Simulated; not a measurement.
## A basis-limit estimate, worked out

An elementary step of C2F4, closed shell (C₂F₄ (FC(F)=C(F)F) → C₂F₄ (FC(F)=C(F)F); bonds formed: F1–C5, C2–F4; bonds broken: F1–C2, F4–C5). “Start” is the structure reached by relaxing down from the saddle towards the reactants; PBE0-D4/def2-TZVP structures. The saddle:

```tsv
atom	x (Å)	y (Å)	z (Å)
F1	0.8451	-1.4503	0.2511
C2	0.1632	-0.0099	-0.5968
F3	0.4921	-0.0297	-1.7960
F4	-0.8451	1.4490	-0.2591
C5	-0.1647	0.0099	0.6005
F6	-0.4907	0.0309	1.8000
```

Computed with an electronic-structure code (basis: def2-TZVPP and def2-QZVPP); correlated methods freeze the cores.

Energies in eV:

| quantity | saddle | start |
| --- | --- | --- |
| Hartree–Fock, triple zeta (X = 3) | -12881.34073 | -12888.14040 |
| Hartree–Fock, quadruple zeta (X = 4) | -12881.91558 | -12888.70225 |
| MP2 correlation, X = 3 | -36.14658 | -34.99943 |
| MP2 correlation, X = 4 | -39.37400 | -38.17416 |
| CCSD(T) correlation, X = 3 | -37.47952 | -36.38534 |

Task: Work out the barrier at the basis limit: extrapolate Hartree–Fock as E(X) = E∞ + A exp(−7.88 √X) and the MP2 correlation as E(X) = E∞ + B X^−2.97 (the exponents that Neese and Valeev fitted for def2-TZVPP and QZVPP), then add CCSD(T) − MP2 in triple zeta.

Result: Each step is linear, so take the differences first (saddle − start): Hartree–Fock 6.79967 (X = 3) and 6.78667 (X = 4); MP2 correlation -1.14715 and -1.19984; CCSD(T) correlation -1.09418.
Two points give E∞ = E(4) + w [E(4) − E(3)], with w = 1/(exp(7.88 (2 − √3)) − 1) = 0.1377 for Hartree–Fock and w = 1/((4/3)^2.97 − 1) = 0.7407 for the correlation.
Hartree–Fock: 6.78667 + 0.1377 × (-0.01300) = 6.7849 eV.
MP2 correlation: -1.19984 + 0.7407 × (-0.05269) = -1.2389 eV.
CCSD(T) − MP2: -1.09418 − (-1.14715) = 0.0530 eV.
Sum: 6.7849 + (-1.2389) + 0.0530 = 5.5990 eV, or 129.12 kcal/mol. Plain CCSD(T) in triple zeta gives 5.7055 eV, so the larger basis shifts the result by -0.1065 eV.

The T1 diagnostic stays at or below 0.021.

For scale, one of the runs: CCSD(T)/def2-TZVPP, 186 basis functions, launched by `dft run in.yaml --threads 4 --pin off --events-out ev --progress --plain --max-ram 9574MiB`. Time: 120 s of wall clock on 4 CPU threads of an Arm Neoverse N1; the host was shared. Peak host memory: 2.4 GiB.
